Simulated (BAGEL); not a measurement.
# Two attempts at C3H6O (acetone)

Aim: a single-point energy of C3H6O (acetone) at CASCI(8 orbitals)/cc-pVTZ-DK (DKH2, density fitting with cc-pvtz-jkfit, 4 roots).

Program for the calculation: BAGEL 1.2.2.

## Step 1: The molecule

SMILES: `CC(C)=O`. The shape is that of a PBE0-D4/def2-TZVP optimisation.

Bond lengths: C1–C2 1.506 Å, C2–C3 1.506 Å, C2–O4 1.206 Å, C1–H5 1.093 Å, C1–H6 1.094 Å, C1–H7 1.088 Å, C3–H8 1.094 Å, C3–H9 1.088 Å, C3–H10 1.093 Å. Some angles: C1–C2–C3 116.4°, C1–C2–O4 121.8°, C3–C2–O4 121.8°, C2–C1–H5 110.6°, C2–C1–H6 109.7°, C2–C1–H7 110.1°, C2–C3–H8 109.7°, C2–C3–H9 110.1°, C2–C3–H10 110.6°, H5–C1–H6 106.8°.

## Step 2: The input as first written

The input, casci.json:

```json
{ "bagel" : [

{
  "title" : "molecule",
  "basis" : "cc-pvtz-dk.json",
  "df_basis" : "cc-pvtz-jkfit",
  "angstrom" : true,
  "dkh" : true,
  "geometry" : [
    { "atom" : "C", "xyz" : [      -0.763500,       0.843700,      -0.605500 ] },
    { "atom" : "C", "xyz" : [       0.498000,       0.046700,      -0.400600 ] },
    { "atom" : "C", "xyz" : [       0.525100,      -0.866200,       0.797100 ] },
    { "atom" : "O", "xyz" : [       1.435000,       0.134800,      -1.154100 ] },
    { "atom" : "H", "xyz" : [      -1.637300,       0.186500,      -0.611300 ] },
    { "atom" : "H", "xyz" : [      -0.898500,       1.540800,       0.227000 ] },
    { "atom" : "H", "xyz" : [      -0.707800,       1.399400,      -1.539600 ] },
    { "atom" : "H", "xyz" : [      -0.233900,      -1.646100,       0.683600 ] },
    { "atom" : "H", "xyz" : [       1.506700,      -1.325600,       0.895800 ] },
    { "atom" : "H", "xyz" : [       0.276100,      -0.314000,       1.707400 ] }
  ]
},

{
  "title" : "hf",
  "charge" : 1
},

{
  "title" : "fci",
  "nstate" : 4,
  "ncore" : 14,
  "norb" : 8,
  "maxiter" : 86,
  "nspin" : 1
}

]}
```

On the command line:

```bash
$ BAGEL_NUM_THREADS=1 BAGEL casci.json > casci.out
```

Output:

```text
* using 1 threads per process

  ===============================================================
  ===============================================================

  *** Geometry ***

  { "atom" : "C", "xyz" : [     -1.442806,      1.594362,     -1.144229 ] },
  { "atom" : "C", "xyz" : [      0.941084,      0.088250,     -0.757024 ] },
  { "atom" : "C", "xyz" : [      0.992295,     -1.636881,      1.506301 ] },
  { "atom" : "O", "xyz" : [      2.711757,      0.254735,     -2.180933 ] },
  { "atom" : "H", "xyz" : [     -3.094049,      0.352434,     -1.155190 ] },
  { "atom" : "H", "xyz" : [     -1.697919,      2.911690,      0.428968 ] },
  { "atom" : "H", "xyz" : [     -1.337548,      2.644483,     -2.909422 ] },
  { "atom" : "H", "xyz" : [     -0.442007,     -3.110678,      1.291817 ] },
  { "atom" : "H", "xyz" : [      2.847250,     -2.505021,      1.692817 ] },
  { "atom" : "H", "xyz" : [      0.521753,     -0.593374,      3.226518 ] },

  Number of auxiliary basis functions:      496

  Since a DF basis is specified, we compute 2- and 3-index integrals:
    o Being stored without compression. Storage requirement is 0.165 GB

  Number of basis functions:      204
  Number of electrons      :       32

    * METHOD: MOLECULE                             0.50

  *** RHF ***

  ERROR: EXCEPTION RAISED:  Closed shell SCF was called with nact != 0
```

Wall time 0.89 s (1 thread of Arm Neoverse V2, shared host); peak memory 0.22 GiB.

## Step 3: What went wrong

The input was rejected.

The telling line is `ERROR: EXCEPTION RAISED:  Closed shell SCF was called with nact != 0`. 

## Step 4: Try two

The input, calc.json:

```json
{ "bagel": [

{
  "title": "molecule",
  "basis": "cc-pvtz-dk.json",
  "df_basis": "cc-pvtz-jkfit",
  "angstrom": true,
  "dkh": true,
  "geometry": [
    { "atom": "C", "xyz": [      -0.763500,       0.843700,      -0.605500 ] },
    { "atom": "C", "xyz": [       0.498000,       0.046700,      -0.400600 ] },
    { "atom": "C", "xyz": [       0.525100,      -0.866200,       0.797100 ] },
    { "atom": "O", "xyz": [       1.435000,       0.134800,      -1.154100 ] },
    { "atom": "H", "xyz": [      -1.637300,       0.186500,      -0.611300 ] },
    { "atom": "H", "xyz": [      -0.898500,       1.540800,       0.227000 ] },
    { "atom": "H", "xyz": [      -0.707800,       1.399400,      -1.539600 ] },
    { "atom": "H", "xyz": [      -0.233900,      -1.646100,       0.683600 ] },
    { "atom": "H", "xyz": [       1.506700,      -1.325600,       0.895800 ] },
    { "atom": "H", "xyz": [       0.276100,      -0.314000,       1.707400 ] }
  ]
},

{ "title": "hf" },

{ "title": "fci", "nstate": 4, "ncore": 14, "norb": 8 }

]}
```

The basis set cc-pVTZ-DK is read from a file made from the Basis Set Exchange's data (not shown).

On the command line:

```bash
$ BAGEL_NUM_THREADS=1 BAGEL calc.json > calc.out
```

Output:

```text
* using 1 threads per process

  ===============================================================
  ===============================================================

  *** Geometry ***

  { "atom" : "C", "xyz" : [     -1.442806,      1.594362,     -1.144229 ] },
  { "atom" : "C", "xyz" : [      0.941084,      0.088250,     -0.757024 ] },
  { "atom" : "C", "xyz" : [      0.992295,     -1.636881,      1.506301 ] },
[... 6 lines of this table left out ...]
  { "atom" : "H", "xyz" : [      0.521753,     -0.593374,      3.226518 ] },

  Number of auxiliary basis functions:      496

  Since a DF basis is specified, we compute 2- and 3-index integrals:
    o Being stored without compression. Storage requirement is 0.165 GB

  Number of basis functions:      204
  Number of electrons      :       32

    * METHOD: MOLECULE                             0.50

  *** RHF ***

  === Nuclear Repulsion ===
   119.9187136034

      * DIIS with orbital gradients will be used.

  === RHF iteration (cc-pvtz-dk.json) ===
      0       -191.85724781          0.01391760           0.20
      1       -192.04725514          0.00791447           0.21
      2       -192.12243076          0.00222294           0.21
[... 10 lines of this table left out ...]
     13       -192.12987750          0.00000001           0.22
    * SCF iteration converged.

    * Permanent dipole moment:
           (    1.000972,     0.094005,    -0.805066) a.u.

    * METHOD: HF                                   3.74

  ---------------------------
        FCI calculation
  ---------------------------

  Performs exactly the same way as Knowles & Handy 1984 CPL

  o alpha-beta strings
      length:            56
  o size of the space
      determinant space:  784
      spin-adapted space: 336

  o single displacement lists (alpha)
      length:           392
  o single displacement lists (beta)
      length:           392
 Constructing space of all determinants that can formed by removing 1 electron from 2 alpha and 2 beta electrons.

 Space is made up of 4 determinants.
  o forming links

     guess   0:   closed 11......             open ........
     guess   1:   closed 1.......             open .1.1....
     guess   2:   closed 1.......             open .11.....
     guess   3:   closed .1......             open 1..1....

  === FCI iteration ===

      0  0      -192.12987750     3.32e-03      0.00
      0  1      -191.86631875     4.79e-03      0.00
      0  2      -191.76490296     5.85e-03      0.00
[... 100 lines of this table left out ...]
     20  3 *    -191.74155662     5.97e-11      0.00

     * ci vector, state   0, <S^2> = -0.0000
       22......    -0.9928422134
       .2.2....     0.0856419689

     * ci vector, state   1, <S^2> = -0.0000
       2b.a....    -0.6310756383
       2a.b....    -0.6310756383
       2b....a.     0.2957800925
       2a....b.     0.2957800925
       ab.2....    -0.0887802053
       ba.2....    -0.0887802053

     * ci vector, state   2, <S^2> = 0.0000
       2ab.....     0.6880457637
       2ba.....     0.6880457637
       abab....     0.1064073997
       baba....     0.1064073997
       aabb....     0.0906318107
       bbaa....     0.0906318107

     * ci vector, state   3, <S^2> = -0.0000
       2a..b...    -0.5832079323
       2b..a...    -0.5832079323
       a2.b....    -0.3483612382
       b2.a....    -0.3483612382
       .2.2....    -0.1141603801
       a2....b.     0.1066043353
       b2....a.     0.1066043353
       ba.ab...    -0.0791536620
       ab.ba...    -0.0791536620
       bb.aa...     0.0684883954
       aa.bb...     0.0684883954
       2...2...     0.0545224260

    * METHOD: FCI                                  0.25

  ===============================================================
```

It took 4.8 s on 1 thread of Arm Neoverse V2, shared host; peak memory 0.3 GiB.

The roots found:

```tsv
excited state	energy (eV)
1	6.060
2	9.278
3	10.863
```

## Step 5: What came out

Level: CASCI(8 orbitals)/cc-pVTZ-DK (DKH2, density fitting with cc-pvtz-jkfit, 4 roots).

```
                       quantity          value
energy of the lowest of 4 roots  -192.14076 Eh
       lowest excitation energy        6.06 eV
```
